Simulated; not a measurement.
Born–Oppenheimer molecular dynamics of AlH₅OSi (8 atoms, charge 0, multiplicity 1). It starts at the highest image of a converged band. Of that band: Neighbouring images differ by up to 2.5 eV, so the band resolves the path poorly. A vibrational analysis at the climbing image gives one clearly imaginary mode, 1493i cm⁻¹: a first-order saddle point.

Theory: RKS PBE0-D4/def2-SVP.

```yaml
ensemble: NVE (velocity Verlet)
time_step: 0.5 fs
steps_asked: 200
starting_velocities_drawn_for: 300 K
seed: 9858
```

First frame:

```xyz
8
Properties=species:S:1:pos:R:3
Al 0.594 -0.119 -0.741
O 0.387 -0.156 1.129
Si -0.218 -0.302 2.700
H -1.659 -0.685 2.627
H 0.548 -1.349 3.435
H -0.074 1.003 3.406
H 1.521 0.236 0.666
H -0.755 -0.608 -1.492
```

Task: How far do the bonds stretch over the last three quarters of this one trajectory? (Pairs bonded in most of those frames.)

Result: 
```json
{"bond": "Al1–H8", "mean (Å)": "1.679", "spread (Å)": "0.045", "shortest": "1.60", "longest": "1.76"}
{"bond": "O2–Si3", "mean (Å)": "1.691", "spread (Å)": "0.027", "shortest": "1.64", "longest": "1.72"}
{"bond": "O2–H7", "mean (Å)": "0.971", "spread (Å)": "0.038", "shortest": "0.91", "longest": "1.03"}
{"bond": "Si3–H4", "mean (Å)": "1.491", "spread (Å)": "0.011", "shortest": "1.47", "longest": "1.51"}
{"bond": "Si3–H5", "mean (Å)": "1.496", "spread (Å)": "0.012", "shortest": "1.47", "longest": "1.52"}
{"bond": "Si3–H6", "mean (Å)": "1.502", "spread (Å)": "0.052", "shortest": "1.42", "longest": "1.58"}
```

Mean temperature of the second half: 640 K. The conserved energy stayed within 0.25 meV per atom of its start (net change 0.021 meV per atom), so the integration is sound. The kinetic energy rose, since the run started high on the potential surface and went downhill. It ends in pieces (AlH + H4OSi), so much of that is their flight and rotation, not heat. A run of 0.1 ps of so small a system gives no equilibrium averages. The orbitals stay closed-shell, which can raise the energy where a bond breaks towards radicals; this wasn't checked here.

Run time: 7.3 min on 1 thread of Arm Neoverse V1, on a shared host, peak memory 0.15 GiB.
